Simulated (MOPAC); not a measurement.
# PM6 run of C3H2O3 (vinylene carbonate)

What is the vertical ionisation energy of C3H2O3 (vinylene carbonate) at PM6? 

Program for the calculation: MOPAC 23.2.5.

1 further run of the same task is left out (set aside as unsound or not needed).

## 1. Starting point

The species is C3H2O3 (8 atoms), meant as a singlet with charge 0. As SMILES, `O=c1occo1`. The shape was relaxed beforehand at PM6.

Bond lengths: O1–C2 1.186 Å, C2–O3 1.408 Å, O3–C4 1.408 Å, C4–C5 1.350 Å, C2–O6 1.408 Å, C5–O6 1.408 Å, C4–H7 1.070 Å, C5–H8 1.070 Å. Some angles: O1–C2–O3 126.3°, O1–C2–O6 126.2°, O3–C2–O6 107.5°, C2–O3–C4 107.1°, O3–C4–C5 109.1°, C4–C5–O6 109.1°, C2–O6–C5 107.1°, O3–C4–H7 113.6°, C5–C4–H7 137.3°, C4–C5–H8 137.3°.

## 2. Vibrational wavenumbers at PM6

job.mop

```
PM6 THERMO(200,600,200) FORCE AUX(PRECISION=6) THREADS=1
C3H2O3

O     -0.932996 +1    -0.364596 +1     2.300668 +1
C     -0.492131 +1    -0.191925 +1     1.212788 +1
O     -0.963668 +1    -0.774887 +1     0.021184 +1
C     -0.151830 +1    -0.295459 +1    -1.024791 +1
C      0.776488 +1     0.541393 +1    -0.515270 +1
O      0.598523 +1     0.633526 +1     0.878472 +1
H     -0.422516 +1    -0.677176 +1    -1.986789 +1
H      1.587038 +1     1.134403 +1    -0.883941 +1
```

On the command line:

```sh
mopac job.mop
```

job.out:

```text
MOPAC v23.2.5
PM6 CALCULATION RESULTS
[...]
           Empirical Formula: C3 H2 O3  =     8 atoms
      MOLECULAR POINT GROUP   :   C2v
[...]
 DIPOLE           X         Y         Z       TOTAL
 POINT-CHG.     4.672    -0.001    -0.001     4.672
 HYBRID        -0.562     0.000     0.000     0.562
 SUM            4.110    -0.000    -0.000     4.110
          GRADIENT NORM =   0.17788
[...]
          ZERO POINT ENERGY      29.253 KCAL/MOL
[...]
 FREQUENCY           226.08         C 5 -- O 6         +16.7% (108.2%)      0.0%
[...]
 FREQUENCY           424.91         O 1 -- C 2         +14.3% (105.3%)      0.0%
[...]
 FREQUENCY          1666.11         C 4 -- C 5         +29.4% (100.9%)    100.0%
[...]
 FREQUENCY          1909.63         O 1 -- C 2         +35.7% ( 99.3%)    100.0%
[...]
 FREQUENCY          2756.51         C 5 -- H 8         +47.2% ( 70.8%)    100.0%
[...]
 FREQUENCY          2770.24         C 4 -- H 7         +45.9% ( 70.5%)    100.0%
[...]
   TEMP. (K)   PARTITION FUNCTION   H.O.F.    ENTHALPY  HEAT CAPACITY ENTROPY
                                   KCAL/MOL   CAL/MOLE    CAL/K/MOL  CAL/K/MOL
 298.00  VIB.     0.2330D+01                  1085.3873    10.1997     5.3234
         ROT.     0.4296D+05                   888.2803     2.9808    24.1805
         INT.     0.1001D+06                  1973.6676    13.1805    29.5039
         TRA.     0.7717D+27                  1480.4672     4.9680    39.2678
         TOT.                      -93.210    3454.1348    18.1485    68.7717
 200.00  VIB.     0.1397D+01                   332.2810     5.1877     2.3255
         ROT.     0.2362D+05                   596.1613     2.9808    22.9918
[...]
           FORCE CONSTANT IN CARTESIAN COORDINATES (Millidynes/A)
    ATOM   CHEMICAL       X               Y               Z
   NUMBER   SYMBOL  FORCE CONSTANT  FORCE CONSTANT  FORCE CONSTANT
      1       O       14.887847        0.897485        0.373000
      2       C       17.532311        5.166917        2.154959
      3       O        6.565755        6.552985        0.747456
      4       C        7.574208       13.079458        1.645233
      5       C        7.572788       13.080877        1.645233
      6       O        6.566084        6.552655        0.747456
      7       H        2.378367        2.546467        0.312275
      8       H        2.376883        2.547951        0.312275
[...]
 * JOB ENDED NORMALLY *
[...]
```

Wall time 0.1 s (1 thread of AMD EPYC 7R13 (Zen 3), shared host).

## 3. The doublet cation: the energy at PM6

run.mop

```
DISP UHF DOUBLET CHARGE=1 1SCF PM6 AUX(PRECISION=9) THREADS=1
job C3H2O3

O     -0.932996 1    -0.364596 1     2.300668 1
C     -0.492131 1    -0.191925 1     1.212788 1
O     -0.963668 1    -0.774887 1     0.021184 1
C     -0.151830 1    -0.295459 1    -1.024791 1
C      0.776488 1     0.541393 1    -0.515270 1
O      0.598523 1     0.633526 1     0.878472 1
H     -0.422516 1    -0.677176 1    -1.986789 1
H      1.587038 1     1.134403 1    -0.883941 1
```

On the command line:

```sh
mopac run.mop
```

run.out:

```text
MOPAC v23.2.5
PM6 CALCULATION RESULTS
[...]
           Empirical Formula: C3 H2 O3  =     8 atoms
      MOLECULAR POINT GROUP   :   C2v
[...]
     SCF FIELD WAS ACHIEVED
[...]
                              SUM =        137.49180 KCAL/MOL = FINAL HEAT OF FORMATION
          TOTAL ENERGY            =      -1258.01646 EV
          ELECTRONIC ENERGY       =      -3975.78159 EV
          CORE-CORE REPULSION     =       2717.76513 EV
          COSMO AREA              =        103.41 SQUARE ANGSTROMS
          COSMO VOLUME            =         88.36 CUBIC ANGSTROMS
          IONIZATION POTENTIAL    =         17.198660 EV
          ALPHA SOMO LUMO (EV)    =        -17.199 -7.340
          BETA  SOMO LUMO (EV)    =        -17.664 -9.637
          NO. OF ALPHA ELECTRONS  =         16
          NO. OF BETA  ELECTRONS  =         15
          MOLECULAR WEIGHT        =         86.0470         POINT GROUP:  C2v
[...]
                             CARTESIAN COORDINATES
   1    O       -0.932996000    -0.364596000     2.300668000
   2    C       -0.492131000    -0.191925000     1.212788000
   3    O       -0.963668000    -0.774887000     0.021184000
   4    C       -0.151830000    -0.295459000    -1.024791000
   5    C        0.776488000     0.541393000    -0.515270000
   6    O        0.598523000     0.633526000     0.878472000
   7    H       -0.422516000    -0.677176000    -1.986789000
   8    H        1.587038000     1.134403000    -0.883941000
           Empirical Formula: C3 H2 O3  =     8 atoms
      MOLECULAR POINT GROUP   :   C2v
[...]
              NET ATOMIC CHARGES AND DIPOLE CONTRIBUTIONS
  ATOM NO.   TYPE          CHARGE      No. of ELECS.   s-Pop       p-Pop
    1          O          -0.083563        6.0836     1.86041     4.22315
    2          C           0.535664        3.4643     1.09512     2.36921
    3          O          -0.138132        6.1381     1.87481     4.26332
    4          C           0.149182        3.8508     1.17364     2.67717
    5          C           0.149117        3.8509     1.17363     2.67725
    6          O          -0.138087        6.1381     1.87484     4.26324
    7          H           0.262895        0.7371     0.73710
    8          H           0.262924        0.7371     0.73708
 DIPOLE           X         Y         Z       TOTAL
 POINT-CHG.     2.274     0.890    -5.605     6.114
 HYBRID        -0.203    -0.079     0.500     0.546
 SUM            2.071     0.811    -5.105     5.569
[...]
                    (S**2)  =    0.767514
[...]
 * JOB ENDED NORMALLY *
[...]
```

Run time: 0.04 s. Hardware: 1 thread of AMD EPYC 7R13 (Zen 3), shared host.

## 4. What came out

At PM6:

| quantity | value |
| --- | --- |
| run 2, PM6: heat of formation | -93.2 kcal/mol |
| run 2, PM6: lowest harmonic wavenumber | 226 cm⁻¹ |
| run 2, PM6: highest harmonic wavenumber | 2770 cm⁻¹ |
| run 2, PM6: zero-point energy | 122.4 kJ/mol |
| doublet cation: total energy | -46.23125 Eh |
| doublet cation: HOMO energy (over α and β) | -17.20 eV |
| doublet cation: LUMO energy (over α and β) | -9.64 eV |
| doublet cation: heat of formation | 137.5 kcal/mol |
| doublet cation: ⟨S²⟩ | 0.768 |
| vertical ionisation energy (to the doublet cation) | 10.004 eV |

**Reading.** The vertical ionisation energy comes to 10.00 eV (231 kcal/mol). All 18 modes (run 2, PM6) are real, so the shape is a minimum at this level.
